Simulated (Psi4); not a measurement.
# One shape, several levels: AlH3O (AlH2(OH))

Aim: a comparison of 3 runs (HF/3-21G, r2SCAN/3-21G, CC2/heavy-aug-cc-pVDZ) of AlH3O (AlH2(OH)). The job is set up through a QCSchema input.

Program for the calculation: Psi4 1.11.

**1. The structure to begin with**

The species is AlH3O (5 atoms), meant as a singlet with charge 0. SMILES: `[H][Al]([H])[OH]`. The shape comes from GFN2-xTB, which is rough for such elements, and wasn't checked as a minimum. This is one conformer, not always the lowest.

Bond lengths: Al1–O4 1.636 Å, Al1–H2 1.532 Å, Al1–H3 1.531 Å, O4–H5 0.949 Å. Angles: Al1–O4–H5 179.6°, H2–Al1–O4 120.0°, H3–Al1–O4 120.0°, H2–Al1–H3 120.0°.

**2. Energy and forces at HF/3-21G (run 1)**

Contents of job.json:

```json
{
  "schema_name": "qcschema_input",
  "schema_version": 1,
  "molecule": {
    "schema_name": "qcschema_molecule",
    "schema_version": 2,
    "symbols": ["Al", "H", "H", "O", "H"],
    "geometry": [0.51357087, 0.85249325, -0.20649037, 3.3995795, 0.78845043, -0.41834757, -0.90899606, 3.34294441, -0.5892355, -1.04964838, -1.73860473, 0.42832532, -1.95450594, -3.24528337, 0.78574812],
    "molecular_charge": 0,
    "molecular_multiplicity": 1,
    "fix_symmetry": "c1",
    "fix_com": true,
    "fix_orientation": true
  },
  "driver": "gradient",
  "model": {
    "method": "hf",
    "basis": "3-21G"
  },
  "keywords": {
    "reference": "rhf",
    "puream": true,
    "e_convergence": 1e-09,
    "d_convergence": 1e-08,
    "scf_type": "pk"
  }
}
```

Run with:

```sh
$ psi4 --qcschema job.json -n 1 --memory 1600MB
```

stdout:

```text
[...]
  Running in c1 symmetry.
[...]
  Nuclear repulsion =   53.319648531384388
[...]
  Multiplicity = 1
[...]
  Nalpha       = 12
  Nbeta        = 12
[...]
    Number of basis functions: 28
[...]
   @RHF iter   1:  -316.73538173955478   -8.42792e-01   1.56903e-02 ADIIS/DIIS
[...]
   @RHF iter   9:  -316.80502584006979   -4.43379e-12   9.66581e-09 DIIS
[...]
    Orbital Energies [Eh]
    ---------------------
    Doubly Occupied:
       1A    -58.048699     2A    -20.408185     3A     -4.859836
       4A     -3.164147     5A     -3.163558     6A     -3.162972
       7A     -1.277050     8A     -0.705288     9A     -0.515750
      10A     -0.497382    11A     -0.477462    12A     -0.400956
[...]
  @RHF Final Energy:  -316.80502584006979
   => Energetics <=
    Nuclear Repulsion Energy =             53.3196485313843880
    One-Electron Energy =                -546.8867782330349883
    Two-Electron Energy =                 176.7621038615808402
    Total Energy =                       -316.8050258400697885
[...]
 Multipole Moments:
 ------------------------------------------------------------------------------------
     Multipole            Electronic (a.u.)      Nuclear  (a.u.)        Total (a.u.)
 ------------------------------------------------------------------------------------
 L = 1.  Multiply by 2.5417464519 to convert [e a0] to [Debye]
 Dipole X            :          0.8923913           -1.1846882           -0.2922970
 Dipole Y            :          1.4518577           -1.9403141           -0.4884564
 Dipole Z            :         -0.4067668            0.5203928            0.1136260
 Magnitude           :                                                    0.5804637
[...]
  -Total Gradient:
     Atom            X                  Y                   Z
    ------   -----------------  -----------------  -----------------
       1        0.003321484912     0.005727678416    -0.001407998520
       2       -0.020626696815     0.001527882625     0.001293434781
       3        0.011180088429    -0.017458640013     0.002580365485
       4        0.008742235684     0.014558340729    -0.003430606662
       5       -0.002617112210    -0.004355261757     0.000964804916
[...]
```

The result, in JSON:

```text
{
 "driver": "gradient",
 "model": {
  "method": "hf",
  "basis": "3-21G"
 },
 "success": true,
 "return_result": [0.0033214849121572312, 0.005727678416464455, -0.001407998520114695, -0.0206266968150942, 0.0015278826253037735, 0.001293434780645487, 0.011180088428828595, -0.01745864001266223, 0.0025803654852538035, 0.008742235684054162, 0.014558340729251606, -0.0034306066617406372, -0.00261711221010838, -0.004355261756539663, 0.0009648049159527716],
 "properties": {
  "calcinfo_nbasis": 28,
  "calcinfo_nmo": 28,
  "calcinfo_nalpha": 12,
  "calcinfo_nbeta": 12,
  "calcinfo_natom": 5,
  "nuclear_repulsion_energy": 53.31964853138439,
  "return_energy": -316.8050258400698,
  "return_gradient": [0.0033214849121572312, 0.005727678416464455, -0.001407998520114695, -0.0206266968150942, 0.0015278826253037735, 0.001293434780645487, 0.011180088428828595, -0.01745864001266223, 0.0025803654852538035, 0.008742235684054162, 0.014558340729251606, -0.0034306066617406372, -0.00261711221010838, -0.004355261756539663, 0.0009648049159527716],
  "scf_one_electron_energy": -546.886778233035,
  "scf_two_electron_energy": 176.76210386158084,
  "scf_dipole_moment": [-0.29229697907544916, -0.48845644045595815, 0.11362602485182582],
  "scf_total_energy": -316.8050258400698,
  "scf_total_gradient": [0.0033214849121572312, 0.005727678416464455, -0.001407998520114695, -0.0206266968150942, 0.0015278826253037735, 0.001293434780645487, 0.011180088428828595, -0.01745864001266223, 0.0025803654852538035, 0.008742235684054162, 0.014558340729251606, -0.0034306066617406372, -0.00261711221010838, -0.004355261756539663, 0.0009648049159527716],
  "scf_iterations": 9
 }
}
```

Wall time 1.7 s (1 thread of AMD EPYC 7B13 (Zen 3), shared host); peak memory 0.18 GiB.

**3. The energy at r2SCAN/3-21G (run 2)**

Contents of alh3o.json:

```json
{
 "schema_name": "qcschema_input",
 "schema_version": 1,
 "molecule": {
  "schema_name": "qcschema_molecule",
  "schema_version": 2,
  "symbols": ["Al", "H", "H", "O", "H"],
  "geometry": [0.51357087, 0.85249325, -0.20649037, 3.3995795, 0.78845043, -0.41834757, -0.90899606, 3.34294441, -0.5892355, -1.04964838, -1.73860473, 0.42832532, -1.95450594, -3.24528337, 0.78574812],
  "molecular_charge": 0,
  "molecular_multiplicity": 1,
  "fix_symmetry": "c1"
 },
 "driver": "energy",
 "model": {
  "method": "r2scan",
  "basis": "3-21G"
 },
 "keywords": {
  "puream": true,
  "e_convergence": 1e-09,
  "d_convergence": 1e-08,
  "scf_type": "pk",
  "dft_radial_points": 99,
  "dft_spherical_points": 590
 }
}
```

Run with:

```sh
$ psi4 --qcschema alh3o.json -n 1 --memory 1600MB
```

stdout:

```text
[...]
  Running in c1 symmetry.
[...]
  Nuclear repulsion =   53.319648531384388
[...]
  Multiplicity = 1
[...]
  Nalpha       = 12
  Nbeta        = 12
[...]
    Number of basis functions: 28
[...]
   @RKS iter   1:  -317.46172352652866   -3.44067e-01   2.40375e-02 DIIS/ADIIS
[...]
   @RKS iter  10:  -317.62113609150924    5.68434e-14   1.04427e-09 DIIS
[...]
    Orbital Energies [Eh]
    ---------------------
    Doubly Occupied:
       1A    -55.340430     2A    -18.846513     3A     -4.026013
       4A     -2.564029     5A     -2.559163     6A     -2.557384
       7A     -0.924808     8A     -0.499415     9A     -0.343052
      10A     -0.295215    11A     -0.274831    12A     -0.234407
[...]
  @RKS Final Energy:  -317.62113609150924
   => Energetics <=
    Nuclear Repulsion Energy =             53.3196485313843880
    One-Electron Energy =                -546.7900407936538159
    Two-Electron Energy =                 204.1433169803044620
    DFT Exchange-Correlation Energy =     -28.2940608095442556
    Empirical Dispersion Energy =           0.0000000000000000
    VV10 Nonlocal Energy =                  0.0000000000000000
    Total Energy =                       -317.6211360915092428
[...]
 Multipole Moments:
 ------------------------------------------------------------------------------------
     Multipole            Electronic (a.u.)      Nuclear  (a.u.)        Total (a.u.)
 ------------------------------------------------------------------------------------
 L = 1.  Multiply by 2.5417464519 to convert [e a0] to [Debye]
 Dipole X            :         -0.4594535            0.0632259           -0.3962276
 Dipole Y            :         -0.7622870            0.1018853           -0.6604017
 Dipole Z            :          0.1868093           -0.0305793            0.1562300
 Magnitude           :                                                    0.7858337
[...]
```

The result, in JSON:

```text
{
 "driver": "energy",
 "model": {
  "method": "r2scan",
  "basis": "3-21G"
 },
 "success": true,
 "return_result": -317.62113609150924,
 "properties": {
  "calcinfo_nbasis": 28,
  "calcinfo_nmo": 28,
  "calcinfo_nalpha": 12,
  "calcinfo_nbeta": 12,
  "calcinfo_natom": 5,
  "nuclear_repulsion_energy": 53.31964853138439,
  "return_energy": -317.62113609150924,
  "scf_one_electron_energy": -546.7900407936538,
  "scf_two_electron_energy": 204.14331698030446,
  "scf_xc_energy": -28.294060809544256,
  "scf_dipole_moment": [-0.39622764619083706, -0.6604016832126121, 0.15623002133495612],
  "scf_total_energy": -317.62113609150924,
  "scf_iterations": 10
 }
}
```

Wall time 10 s (1 thread of AMD EPYC 7B13 (Zen 3), shared host); peak memory 0.69 GiB.

**4. A single-point energy at CC2/heavy-aug-cc-pVDZ (run 3)**

Contents of job.json:

```json
{
 "schema_name": "qcschema_input",
 "schema_version": 1,
 "molecule": {
  "schema_name": "qcschema_molecule",
  "schema_version": 2,
  "symbols": ["Al", "H", "H", "O", "H"],
  "geometry": [0.51357087, 0.85249325, -0.20649037, 3.3995795, 0.78845043, -0.41834757, -0.90899606, 3.34294441, -0.5892355, -1.04964838, -1.73860473, 0.42832532, -1.95450594, -3.24528337, 0.78574812],
  "molecular_charge": 0,
  "molecular_multiplicity": 1,
  "fix_symmetry": "c1"
 },
 "driver": "energy",
 "model": {
  "method": "cc2",
  "basis": "heavy-aug-cc-pVDZ"
 },
 "keywords": {
  "freeze_core": true,
  "scf_type": "pk"
 }
}
```

Run with:

```sh
$ psi4 --qcschema job.json -n 1 --memory 1600MB
```

stdout:

```text
[...]
  Running in c1 symmetry.
[...]
  Nuclear repulsion =   53.319648531384388
[...]
  Multiplicity = 1
[...]
  Nalpha       = 12
  Nbeta        = 12
[...]
    Number of basis functions: 65
[...]
   @RHF iter   1:  -318.46584761911555   -8.11440e-01   7.96284e-03 DIIS/ADIIS
[...]
   @RHF iter  10:  -318.56928367113704   -1.87583e-12   2.56166e-09 DIIS
[...]
    Orbital Energies [Eh]
    ---------------------
    Doubly Occupied:
       1A    -58.473112     2A    -20.543166     3A     -4.890101
       4A     -3.205395     5A     -3.204412     6A     -3.202373
       7A     -1.310630     8A     -0.730496     9A     -0.518612
      10A     -0.516451    11A     -0.504551    12A     -0.415189
[...]
  @RHF Final Energy:  -318.56928367113704
   => Energetics <=
    Nuclear Repulsion Energy =             53.3196485313843880
    One-Electron Energy =                -548.7488892994919070
    Two-Electron Energy =                 176.8599570969705042
    Total Energy =                       -318.5692836711370433
[...]
 Multipole Moments:
 ------------------------------------------------------------------------------------
     Multipole            Electronic (a.u.)      Nuclear  (a.u.)        Total (a.u.)
 ------------------------------------------------------------------------------------
 L = 1.  Multiply by 2.5417464519 to convert [e a0] to [Debye]
 Dipole X            :         -0.2934355            0.0632259           -0.2302097
 Dipole Y            :         -0.4863098            0.1018853           -0.3844245
 Dipole Z            :          0.1204334           -0.0305793            0.0898541
 Magnitude           :                                                    0.4570038
[...]
      * MP2 total energy                      = -318.844286069830730
[...]
```

The result, in JSON:

```text
{
 "driver": "energy",
 "model": {
  "method": "cc2",
  "basis": "heavy-aug-cc-pVDZ"
 },
 "success": true,
 "return_result": -318.84742961744513,
 "properties": {
  "calcinfo_nbasis": 65,
  "calcinfo_nmo": 65,
  "calcinfo_nalpha": 12,
  "calcinfo_nbeta": 12,
  "calcinfo_natom": 5,
  "nuclear_repulsion_energy": 53.31964853138439,
  "return_energy": -318.84742961744513,
  "scf_one_electron_energy": -548.7488892994919,
  "scf_two_electron_energy": 176.8599570969705,
  "scf_dipole_moment": [-0.23020965183692688, -0.38442449268272205, 0.0898540785708822],
  "scf_total_energy": -318.56928367113704,
  "scf_iterations": 10,
  "mp2_same_spin_correlation_energy": -0.062136078514405085,
  "mp2_opposite_spin_correlation_energy": -0.21286632017850107,
  "mp2_singles_energy": -2.1158621234429044e-27,
  "mp2_doubles_energy": -0.27500239869290616,
  "mp2_correlation_energy": -0.27500239869290616,
  "mp2_total_energy": -318.84428606983073
 }
}
```

Wall time 9 s (1 thread of AMD EPYC 7B13 (Zen 3), shared host); peak memory 0.34 GiB.

**5. Overview of the runs**

| run | level | task | frozen core orbitals | SCF convergence threshold | energy (Eh) | dipole moment (D) | HOMO energy (eV) | LUMO energy (eV) | wall time |
| --- | --- | --- | --- | --- | --- | --- | --- | --- | --- |
| 1 | HF/3-21G | gradient | 0 | 1e-09 | -316.805026 | 1.48 | -10.91 | 2.18 | 1.7 s |
| 2 | r2SCAN/3-21G | energy | 0 | 1e-09 | -317.621136 | 2.00 | -6.38 | -0.86 | 10 s |
| 3 | CC2/heavy-aug-cc-pVDZ | energy | 6 | – | -318.847430 | – | -11.30 | 0.78 | 9 s |

**6. Results**

| quantity | value |
| --- | --- |
| run 3: ground-state or mean-field energy | -318.84743 Eh |
| run 3: HOMO energy (Hartree–Fock orbitals) | -11.30 eV |
| run 3: LUMO energy (Hartree–Fock orbitals) | 0.78 eV |
| run 3: HOMO–LUMO gap (Hartree–Fock orbitals) | 12.07 eV |
| run 3: correlation energy (6 core orbitals frozen) | -278.1 mEh |
| run 3: T1 diagnostic | 0.016 |

All runs together took 21 s, the longest 10 s.
